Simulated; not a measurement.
The input, for the program:

```yaml
crystal:
  periodic: [false, false, false]
  atoms:
    - {symbol: F, position_ang: [0.000000, -0.307116, -3.507093]}
    - {symbol: Ge, position_ang: [0.000000, -0.227815, 1.836735]}
    - {symbol: Si, position_ang: [0.000000, 0.721610, -2.276102]}
    - {symbol: H, position_ang: [0.000000, 2.099713, -2.843233]}
basis:
  gaussian: {orbitals: 6-31G}
magnetization: {spin_polarized: false}
correlation: {method: bccd_t, electrons: all, diis_vectors: 1}
```

```sh
$ dft run in.yaml --threads 1 --pin off --events-out ev --progress --plain --max-ram 2393MiB
```

Output:

```
497 factors; integrals over basis functions are off by at most 5.9e-4 eV
mean field evaluation 1: about -67040.5421 eV, gradient 2.5e1 eV
mean field evaluation 2: about -67040.5890 eV, gradient 2.6e1 eV
mean field evaluation 4: about -67043.2099 eV, gradient 2.9e0 eV
mean field evaluation 8: about -67043.3831 eV, gradient 1.4e-1 eV
mean field evaluation 16: about -67043.3833 eV, gradient 9.6e-8 eV
mean field evaluation 32: about -67043.3833 eV, gradient 2.4e-5 eV
mean field evaluation 64: about -67043.3627 eV, gradient 3.4e-1 eV
mean field evaluation 96: about -67043.3833 eV, gradient 2.2e-2 eV
mean field evaluation 128: about -67043.3418 eV, gradient 1.2e0 eV
mean field evaluation 160: about -67043.3602 eV, gradient 2.5e-1 eV
...
cycle  23  -11.17599752 eV  change    5.3e-6 eV  update   4.1e-5
cycle  24  -11.17599361 eV  change    3.9e-6 eV  update   3.9e-5
cycle  25  -11.17598859 eV  change    5.0e-6 eV  update   3.7e-5
cycle  26  -11.17597892 eV  change    9.7e-6 eV  update   3.6e-5
cycle  27  -11.17597239 eV  change    6.5e-6 eV  update   3.3e-5
cycle  28  -11.17597019 eV  change    2.2e-6 eV  update   3.1e-5
cycle  29  -11.17596703 eV  change    3.2e-6 eV  update   3.0e-5
cycle  30  -11.17596167 eV  change    5.4e-6 eV  update   2.9e-5
cycle  31  -11.17595471 eV  change    7.0e-6 eV  update   2.7e-5
cycle  32  -11.17595301 eV  change    1.7e-6 eV  update   2.5e-5
perturbative correction -0.24914332 eV, -0.0091558482 hartree
Total energy: -67054.80844186 eV, -2464.2187588567 hartree
```

Ran on 1 thread of Arm Neoverse V1, shared host: 49 s wall, 0.21 GiB peak host memory.
